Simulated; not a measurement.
**Molecular dynamics of CH$_{3}$N$_{2}$**

Input:

```yaml
crystal:
  periodic: [false, false, false]
  atoms:
    - { symbol: H, position_ang: [0.208559, -0.183722, -0.405033] }
    - { symbol: "N", position_ang: [0.270928, -1.08528, 0.376826] }
    - { symbol: C, position_ang: [-0.137483, 1.108179, -0.784618] }
    - { symbol: "N", position_ang: [-0.440858, 2.196051, -1.085385] }
    - { symbol: H, position_ang: [0.786288, -0.746913, 1.202517] }
    - { symbol: H, position_ang: [-0.687633, -1.288415, 0.695792] }
magnetization:
  spin_polarized: true
  initial_magnetization: 1
basis:
  gaussian: { orbitals: def2-TZVP }
hamiltonian:
  xc: pbe
md:
  timestep: 0.5
  n_steps: 200
  ensemble: nve
  temperature: 300.0
  initial_velocities: maxwell_boltzmann
  seed: 6211
```

Run as:

```bash
$ dft run input.yaml --threads 4 --pin off --max-ram 5120MiB --backend cpu --events-out ev --progress --plain --runs-dir out
```

It starts at the highest image of a converged band, a first-order saddle point between two minima.

Output, in part (one step line in 4, the closing report, with atoms numbered from 0):

```
md step     0: t =     0.00 fs  T =   300.0 K  F+E_penalty+E_count = -4059.18319020 eV  E_kin = 0.155112 eV  conserved = -4059.02807820 eV  (48 SCF iters)
md step     4: t =     2.00 fs  T =   240.7 K  F+E_penalty+E_count = -4059.15202088 eV  E_kin = 0.124467 eV  conserved = -4059.02755421 eV  (37 SCF iters)
md step     8: t =     4.00 fs  T =   213.8 K  F+E_penalty+E_count = -4059.13822330 eV  E_kin = 0.110543 eV  conserved = -4059.02768023 eV  (37 SCF iters)
md step    12: t =     6.00 fs  T =   228.0 K  F+E_penalty+E_count = -4059.14531252 eV  E_kin = 0.117874 eV  conserved = -4059.02743844 eV  (37 SCF iters)
md step    16: t =     8.00 fs  T =   350.1 K  F+E_penalty+E_count = -4059.20870640 eV  E_kin = 0.180997 eV  conserved = -4059.02770943 eV  (37 SCF iters)
md step    20: t =    10.00 fs  T =   463.6 K  F+E_penalty+E_count = -4059.26827661 eV  E_kin = 0.239684 eV  conserved = -4059.02859265 eV  (36 SCF iters)
md step    24: t =    12.00 fs  T =   371.1 K  F+E_penalty+E_count = -4059.21921224 eV  E_kin = 0.191874 eV  conserved = -4059.02733825 eV  (36 SCF iters)
md step    28: t =    14.00 fs  T =   439.2 K  F+E_penalty+E_count = -4059.25557537 eV  E_kin = 0.227072 eV  conserved = -4059.02850291 eV  (36 SCF iters)
md step    32: t =    16.00 fs  T =   385.2 K  F+E_penalty+E_count = -4059.22693664 eV  E_kin = 0.199183 eV  conserved = -4059.02775400 eV  (36 SCF iters)
md step    36: t =    18.00 fs  T =   389.2 K  F+E_penalty+E_count = -4059.22872505 eV  E_kin = 0.201248 eV  conserved = -4059.02747672 eV  (36 SCF iters)
md step    40: t =    20.00 fs  T =   559.9 K  F+E_penalty+E_count = -4059.31802408 eV  E_kin = 0.289515 eV  conserved = -4059.02850879 eV  (36 SCF iters)
md step    44: t =    22.00 fs  T =   525.2 K  F+E_penalty+E_count = -4059.29961551 eV  E_kin = 0.271563 eV  conserved = -4059.02805276 eV  (36 SCF iters)
md step    48: t =    24.00 fs  T =   478.7 K  F+E_penalty+E_count = -4059.27500463 eV  E_kin = 0.247529 eV  conserved = -4059.02747582 eV  (36 SCF iters)
md step    52: t =    26.00 fs  T =   586.4 K  F+E_penalty+E_count = -4059.33181867 eV  E_kin = 0.303179 eV  conserved = -4059.02863918 eV  (36 SCF iters)
md step    56: t =    28.00 fs  T =   494.2 K  F+E_penalty+E_count = -4059.28312575 eV  E_kin = 0.255510 eV  conserved = -4059.02761594 eV  (35 SCF iters)
md step    60: t =    30.00 fs  T =   527.4 K  F+E_penalty+E_count = -4059.30030462 eV  E_kin = 0.272661 eV  conserved = -4059.02764354 eV  (36 SCF iters)
md step    64: t =    32.00 fs  T =   670.6 K  F+E_penalty+E_count = -4059.37540915 eV  E_kin = 0.346724 eV  conserved = -4059.02868550 eV  (34 SCF iters)
md step    68: t =    34.00 fs  T =   650.0 K  F+E_penalty+E_count = -4059.36378892 eV  E_kin = 0.336093 eV  conserved = -4059.02769630 eV  (36 SCF iters)
md step    72: t =    36.00 fs  T =   661.1 K  F+E_penalty+E_count = -4059.37053636 eV  E_kin = 0.341814 eV  conserved = -4059.02872232 eV  (36 SCF iters)
md step    76: t =    38.00 fs  T =   474.7 K  F+E_penalty+E_count = -4059.27279335 eV  E_kin = 0.245438 eV  conserved = -4059.02735572 eV  (36 SCF iters)
md step    80: t =    40.00 fs  T =   507.2 K  F+E_penalty+E_count = -4059.28981988 eV  E_kin = 0.262261 eV  conserved = -4059.02755909 eV  (36 SCF iters)
md step    84: t =    42.00 fs  T =   692.8 K  F+E_penalty+E_count = -4059.38703161 eV  E_kin = 0.358184 eV  conserved = -4059.02884806 eV  (36 SCF iters)
md step    88: t =    44.00 fs  T =   624.4 K  F+E_penalty+E_count = -4059.35039954 eV  E_kin = 0.322824 eV  conserved = -4059.02757542 eV  (36 SCF iters)
md step    92: t =    46.00 fs  T =   636.8 K  F+E_penalty+E_count = -4059.35793506 eV  E_kin = 0.329261 eV  conserved = -4059.02867386 eV  (37 SCF iters)
md step    96: t =    48.00 fs  T =   533.3 K  F+E_penalty+E_count = -4059.30330880 eV  E_kin = 0.275739 eV  conserved = -4059.02756982 eV  (36 SCF iters)
md step   100: t =    50.00 fs  T =   551.0 K  F+E_penalty+E_count = -4059.31282725 eV  E_kin = 0.284865 eV  conserved = -4059.02796203 eV  (37 SCF iters)
md step   104: t =    52.00 fs  T =   599.4 K  F+E_penalty+E_count = -4059.33836019 eV  E_kin = 0.309906 eV  conserved = -4059.02845415 eV  (36 SCF iters)
md step   108: t =    54.00 fs  T =   526.1 K  F+E_penalty+E_count = -4059.29936726 eV  E_kin = 0.272001 eV  conserved = -4059.02736668 eV  (36 SCF iters)
md step   112: t =    56.00 fs  T =   641.0 K  F+E_penalty+E_count = -4059.36004417 eV  E_kin = 0.331445 eV  conserved = -4059.02859897 eV  (36 SCF iters)
md step   116: t =    58.00 fs  T =   598.6 K  F+E_penalty+E_count = -4059.33764239 eV  E_kin = 0.309479 eV  conserved = -4059.02816337 eV  (36 SCF iters)
md step   120: t =    60.00 fs  T =   489.8 K  F+E_penalty+E_count = -4059.28089112 eV  E_kin = 0.253247 eV  conserved = -4059.02764383 eV  (37 SCF iters)
md step   124: t =    62.00 fs  T =   505.3 K  F+E_penalty+E_count = -4059.28976699 eV  E_kin = 0.261286 eV  conserved = -4059.02848088 eV  (36 SCF iters)
md step   128: t =    64.00 fs  T =   482.1 K  F+E_penalty+E_count = -4059.27648446 eV  E_kin = 0.249266 eV  conserved = -4059.02721869 eV  (37 SCF iters)
md step   132: t =    66.00 fs  T =   659.0 K  F+E_penalty+E_count = -4059.36998570 eV  E_kin = 0.340753 eV  conserved = -4059.02923271 eV  (37 SCF iters)
md step   136: t =    68.00 fs  T =   502.8 K  F+E_penalty+E_count = -4059.28764962 eV  E_kin = 0.259952 eV  conserved = -4059.02769742 eV  (37 SCF iters)
md step   140: t =    70.00 fs  T =   410.1 K  F+E_penalty+E_count = -4059.23961154 eV  E_kin = 0.212034 eV  conserved = -4059.02757787 eV  (37 SCF iters)
md step   144: t =    72.00 fs  T =   478.6 K  F+E_penalty+E_count = -4059.27601637 eV  E_kin = 0.247471 eV  conserved = -4059.02854550 eV  (55 SCF iters)
md step   148: t =    74.00 fs  T =   431.3 K  F+E_penalty+E_count = -4059.25037731 eV  E_kin = 0.222988 eV  conserved = -4059.02738915 eV  (38 SCF iters)
md step   152: t =    76.00 fs  T =   554.1 K  F+E_penalty+E_count = -4059.31552464 eV  E_kin = 0.286510 eV  conserved = -4059.02901514 eV  (36 SCF iters)
md step   156: t =    78.00 fs  T =   452.7 K  F+E_penalty+E_count = -4059.26162828 eV  E_kin = 0.234071 eV  conserved = -4059.02755702 eV  (36 SCF iters)
md step   160: t =    80.00 fs  T =   482.8 K  F+E_penalty+E_count = -4059.27761762 eV  E_kin = 0.249611 eV  conserved = -4059.02800619 eV  (35 SCF iters)
md step   164: t =    82.00 fs  T =   510.9 K  F+E_penalty+E_count = -4059.29307882 eV  E_kin = 0.264150 eV  conserved = -4059.02892861 eV  (37 SCF iters)
md step   168: t =    84.00 fs  T =   305.2 K  F+E_penalty+E_count = -4059.18475593 eV  E_kin = 0.157811 eV  conserved = -4059.02694519 eV  (37 SCF iters)
md step   172: t =    86.00 fs  T =   427.8 K  F+E_penalty+E_count = -4059.24979442 eV  E_kin = 0.221179 eV  conserved = -4059.02861577 eV  (37 SCF iters)
md step   176: t =    88.00 fs  T =   433.3 K  F+E_penalty+E_count = -4059.25189098 eV  E_kin = 0.224046 eV  conserved = -4059.02784536 eV  (38 SCF iters)
md step   180: t =    90.00 fs  T =   468.1 K  F+E_penalty+E_count = -4059.26999273 eV  E_kin = 0.242003 eV  conserved = -4059.02798988 eV  (36 SCF iters)
md step   184: t =    92.00 fs  T =   461.4 K  F+E_penalty+E_count = -4059.26753841 eV  E_kin = 0.238558 eV  conserved = -4059.02898041 eV  (36 SCF iters)
md step   188: t =    94.00 fs  T =   246.3 K  F+E_penalty+E_count = -4059.15401364 eV  E_kin = 0.127338 eV  conserved = -4059.02667576 eV  (36 SCF iters)
md step   192: t =    96.00 fs  T =   429.8 K  F+E_penalty+E_count = -4059.25122897 eV  E_kin = 0.222204 eV  conserved = -4059.02902489 eV  (37 SCF iters)
md step   196: t =    98.00 fs  T =   394.2 K  F+E_penalty+E_count = -4059.23158577 eV  E_kin = 0.203797 eV  conserved = -4059.02778909 eV  (37 SCF iters)
md step   200: t =   100.00 fs  T =   393.3 K  F+E_penalty+E_count = -4059.23110182 eV  E_kin = 0.203327 eV  conserved = -4059.02777507 eV  (54 SCF iters)
Total energy: -4059.23113413 eV, -149.1739927336 hartree
Atom 0 at     0.701866     1.014879    -2.322093 Å, force    -1.041001     1.084080     1.193144 eV/Å
Atom 1 at     0.231872    -1.493941     0.893322 Å, force    -0.455244    -0.251544     0.062366 eV/Å
Atom 2 at     0.068726     1.628014    -1.602611 Å, force     0.012141    -0.336282     0.084600 eV/Å
Atom 3 at    -0.600347     2.193806    -0.819498 Å, force     1.013171    -0.754558    -1.241812 eV/Å
Atom 4 at     0.690754    -1.931359     1.726019 Å, force    -0.330201     0.096489    -0.214792 eV/Å
Atom 5 at    -0.783591    -1.786878     0.964420 Å, force     0.801134     0.161815     0.116494 eV/Å
Dipole moment:     0.191739    -0.558073    -0.116468 e Å
```

The run went to its last step. The conserved energy stayed within 0.24 meV per atom of its start (net change 0.05 meV per atom), so the integration is sound. The kinetic energy rose, since the run started high on the potential surface and went downhill. It ends in pieces (H2N + HCN (or HNC)), so much of that is their flight and rotation, not heat. A run of 0.1 ps of so small a system gives no equilibrium averages.

Between its relaxed ends the band would form H1–C3 and break H1–N2. These pairs go: H1–C3 1.39 → 1.14 Å, H1–N2 1.19 → 4.11 Å. In the last frame they stand as after the step (other bonds may differ from the relaxed reactants and products). It ends as H2N + HCN (or HNC). Pairs count as bonded within 1.25 times the sum of covalent radii (0.12 Å more for H–H).

Last frame:

```xyz
6
Properties=species:S:1:pos:R:3
H 0.702 1.015 -2.322
N 0.232 -1.494 0.893
C 0.069 1.628 -1.603
N -0.600 2.194 -0.820
H 0.691 -1.931 1.726
H -0.784 -1.787 0.964
```

The run took 3.7 min on 4 threads of Arm Neoverse N1, on a shared host, peak memory 0.17 GiB.
